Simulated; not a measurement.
Two isomers of C4H8S: A = `C1CCSC1`, B = `C=CSCC`.

Isolated molecules relaxed with PBE0-D4/def2-TZVP; ΔE leaves out vibrations. CCSD(T)/CBS adds triple-zeta CCSD(T) − MP2 to the extrapolated MP2 energy (def2 sets, frozen cores). DFT in def2-TZVPP. B3LYP here is the variant with VWN-RPA as its local correlation; programs differ in this. One conformer a species, not always the lowest.

A:

```xyz
13

C    -0.686    0.082   -0.777
C     0.811    0.271   -0.590
C     1.206   -0.591    0.598
S    -0.165   -0.463    1.791
C    -1.316    0.283    0.592
H    -1.103    0.776   -1.511
H    -0.886   -0.935   -1.129
H     1.024    1.322   -0.369
H     1.379   -0.002   -1.484
H     1.333   -1.635    0.304
H     2.127   -0.252    1.074
H    -2.289   -0.201    0.681
H    -1.436    1.345    0.819
```

B:

Z-matrix (Å, degrees):
```
C
C 1 1.517
S 1 1.802 2 114.1
H 1 1.092 2 110.9 3 -117.4
H 1 1.093 2 112.1 3 123.4
H 2 1.091 1 111.4 3 -58.9
H 2 1.091 1 110.7 3 61.1
H 2 1.094 1 110.4 3 -179.1
C 3 1.736 1 103.3 2 77.5
C 9 1.330 3 129.9 1 2.9
H 9 1.087 3 110.3 1 -177.8
H 10 1.083 9 119.8 3 178.8
H 10 1.083 9 123.2 3 -1.0
```

**Question.** Which isomer does CCSD(T)/CBS put lower? Give the gap. (Estimate.)

**Answer.** The program gave: A, by 76.7 kJ/mol.

**Question.** Give E(B) − E(A) in kJ/mol with B3LYP-D4, HF/def2-TZVPP, B3LYP, PBE-D4, B2PLYP, CCSD(T)/def2-TZVPP, PBE0-D4. (Estimate.)

**Answer.** The program gave: B3LYP-D4 60.7, HF/def2-TZVPP 70.9, B3LYP 58.3, PBE-D4 70.6, B2PLYP 67.4, CCSD(T)/def2-TZVPP 77.7, PBE0-D4 85.6. None reverses the order clearly.

Largest T1 diagnostic: 0.011.

From PBE to PBE0 (25 % exact exchange), in def2-TZVPP and without D4, E(B) − E(A) moves by +15.4 kJ/mol. In def2-TZVPP, CCSD(T) changes the Hartree–Fock value by +6.8 kJ/mol (the triples alone add −2.6 kJ/mol) and MP2 changes it by +14.3 kJ/mol.

Wall-clock times of runs on species here (13 atoms): PBE0-D4/def2-TZVPP single point (2 runs), 3.5 to 6.5 s each on 2 to 4 threads, plus one NVIDIA H100 GPU for one of the runs; B3LYP-D4/def2-TZVPP single point (2 runs), 6 to 8.6 s each on 2 to 4 threads, plus one NVIDIA H100 GPU for one of the runs; PBE0-D4/def2-TZVP relaxation (2 runs), 22 to 33 s each on 2 to 4 threads, plus one NVIDIA H100 GPU for one of the runs; PBE0-D4/def2-TZVP vibrational analysis, 3.5 min on 4 threads. They ran on AMD EPYC 7R13 or Arm Neoverse V2. The hosts and some GPUs were shared, and the program was a development build.
